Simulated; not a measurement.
Input (wB97M-V/def2-TZVPD):

Input:
```yaml
crystal:
  periodic: [false, false, false]
  atoms:
    - {symbol: Cs, position_ang: [0.00000000, 0.00000000, 0.00000000]}
basis:
  gaussian:
    orbitals: def2-TZVPD
hamiltonian:
  xc: {name: wB97M-V}
total_charge: 1
scf: {lower_state_search: full}
```

End of the output:

```
integrals: 0.05 GiB planned
201 factors; their error is unknown
integrals: 0.08 GiB planned
96 factors; integrals over basis functions are off by at most 8.2e-5 eV
mean field: 0.19 GiB planned
mean field evaluation 1: about -542.2890 eV, gradient 2.5e-1 eV
mean field evaluation 2: about -542.2890 eV, gradient 2.5e-1 eV
mean field evaluation 4: about -542.2988 eV, gradient 3.9e-2 eV
mean field evaluation 8: about -542.2988 eV, gradient 8.3e-5 eV
mean field evaluation 16: about -542.2892 eV, gradient 3.5e-2 eV
mean field evaluation 32: about -496.4363 eV, gradient 2.6e1 eV
mean field -542.29877538 eV, -19.9291124120 hartree, gradient 8.3e-5 eV, S^2 0.000000; 3 other end points of the search recorded, 0 dependent functions left out
reference -542.29880557 eV, -19.9291135212 hartree; 4, 4 occupied and 28, 28 virtual orbitals, 201 factors
Total energy: -542.29880557 eV, -19.9291135212 hartree
```
